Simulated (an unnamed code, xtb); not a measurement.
## Ligand exchange: BH(CH3)2 + SiN2H6 → BH(CH3)(SiH3) + CH6N2

Species: BH(CH3)2, singlet; SiN2H6 `NN[SiH3]`, singlet; BH(CH3)(SiH3), singlet; CH6N2 (methylhydrazine) `CNN`, singlet. The partners trade CH3 for SiH3: B–CH3 and N–SiH3 bonds give way to B–SiH3 and N–CH3.

Shapes, held fixed at every level: PBE0-D4/def2-TZVP. Flexible molecules stand in one conformer, not always the lowest. Programs: unnamed code, xtb 6.7.1, xtb 6.7.1 later snapshot. The zero-point and thermal change to 298 K, harmonic and unscaled (PBE0-D4/def2-TZVP), is +2.8 kJ/mol.

| level | kind | ΔH(298 K) (kJ/mol) | less CCSD(T)/CBS estimate | core time (sum over the molecules) |
| --- | --- | --- | --- | --- |
| GFN0-xTB | semi-empirical | +191.7 | +57.4 | – |
| HF/def2-TZVPP | Hartree–Fock | +138.7 | +4.4 | – |
| B3LYP-D4/def2-TZVPP | global hybrid | +134.6 | +0.3 | 27 s |
| BHLYP-D4/def2-TZVPP | global hybrid | +139.5 | +5.2 | 19 s |
| PBE0-D4/def2-TZVPP | global hybrid | +127.2 | -7.1 | 19 s |
| wB97M-V/def2-TZVPP | range-separated hybrid | +139.4 | +5.1 | 70 s |
| MP2/def2-SVP | perturbation theory | +130.1 | -4.2 | – |
| CCSD(T)/def2-SVP | coupled cluster or CI | +117.5 | -16.8 | 14 s |
| CCSD(T)/CBS estimate | coupled cluster or CI | +134.3 | 0.0 | 6.9 min |

The highest level, CCSD(T)/CBS estimate, gives ΔH(298 K) = +134.3 kJ/mol; the levels span +117.5 to +191.7. The column of differences is taken from that level and isn't an error. No measured value is set beside it here. The CBS estimate extrapolates MP2 from def2-TZVPP and def2-QZVPP and adds CCSD(T) − MP2 in the triple-zeta set, cores frozen. Core time is wall time times threads, on shared x86 and Arm servers, and rough.

Run times, on 1 to 2 threads of various AMD EPYC, Arm Neoverse and Intel Xeon processors (where recorded): for example, PBE0-D4/def2-TZVP vibrational analysis in the unnamed code (4 runs, 9 to 10 atoms), 46 s to 1.8 min each on 2 threads. Each time covers all that its run computed. Some hosts were shared, and the unnamed code was a development build.
